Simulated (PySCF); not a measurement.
Molecule: `CNC`, C2H7N.

Numbering as in the mapped SMILES `[CH3:1][NH:2][CH3:3]`; H(Xn) means a hydrogen on atom n.

Geometry PBE0-D3(BJ)/def2-SVP throughout; GIAO in PySCF 2.14, gas phase, one conformer, non-relativistic; equivalent atoms averaged; functional PBE0.

(1) How do the absolute shieldings σ depend on the basis set? (ppm; last column core-seconds on shared hosts with different chips, so compare them loosely)

(2) Which nucleus moves most, in ppm?

(3) Taking the largest basis, pcSseg-2 (206 functions), as the yardstick, rank the others by their worst heavy-atom deviation.

Results:

(1) 
| basis set | functions | C1/C3 | N2 | H(C1)/H(C3) | H(N2) | core-s |
| --- | --- | --- | --- | --- | --- | --- |
| STO-3G | 22 | 197.9 | 293.4 | 31.25 | 33.78 | 1.2 |
| 6-31G | 41 | 162.2 | 244.6 | 30.19 | 33.39 | 2.4 |
| pcSseg-0 | 41 | 151.6 | 248.5 | 30.41 | 34.44 | 2.5 |
| 6-31G* | 56 | 156.9 | 243.7 | 29.71 | 32.56 | 3 |
| def2-SVP | 77 | 156.5 | 246.4 | 29.22 | 32.15 | 3.6 |
| cc-pVDZ | 77 | 158.4 | 243.9 | 29.09 | 32.11 | 3.9 |
| pcSseg-1 | 86 | 144.7 | 237.2 | 28.94 | 31.96 | 4 |
| 6-311+G(2d,p) | 123 | 147.8 | 233.5 | 29.10 | 31.90 | 7.4 |
| aug-cc-pVDZ | 132 | 157.5 | 241.9 | 28.90 | 31.62 | 7.4 |
| def2-TZVP | 135 | 147.0 | 236.1 | 29.11 | 31.96 | 7.5 |
| IGLO-III | 175 | 143.5 | 231.5 | 28.96 | 31.66 | 11 |
| cc-pVTZ | 188 | 148.1 | 235.3 | 28.96 | 31.72 | 11 |
| pcSseg-2 | 206 | 143.3 | 233.3 | 28.82 | 31.47 | 8.8 |

(2) N2 (amine nitrogen): from 231.5 ppm with IGLO-III to 293.4 ppm with STO-3G. The smallest spread is 2.42 ppm, at H(C1)/H(C3). Proton shifts span only some 12 ppm, so a few tenths of a ppm matter as much there as several ppm in carbon.

(3) IGLO-III 1.9 ppm (175 functions), def2-TZVP 3.8 ppm (135 functions), pcSseg-1 3.9 ppm (86 functions), 6-311+G(2d,p) 4.5 ppm (123 functions), cc-pVTZ 4.8 ppm (188 functions), def2-SVP 13.2 ppm (77 functions), 6-31G* 13.6 ppm (56 functions), aug-cc-pVDZ 14.2 ppm (132 functions), cc-pVDZ 15.1 ppm (77 functions), pcSseg-0 15.2 ppm (41 functions), 6-31G 18.9 ppm (41 functions), STO-3G 60.0 ppm (22 functions).

A small basis that lands close on one nucleus may do so by chance; judge by the trend and by all nuclei.

Hardware used for the timed runs behind this: one thread of Arm Neoverse V1 or Intel Xeon 6975P-C (where recorded). Some machines were shared with other jobs.
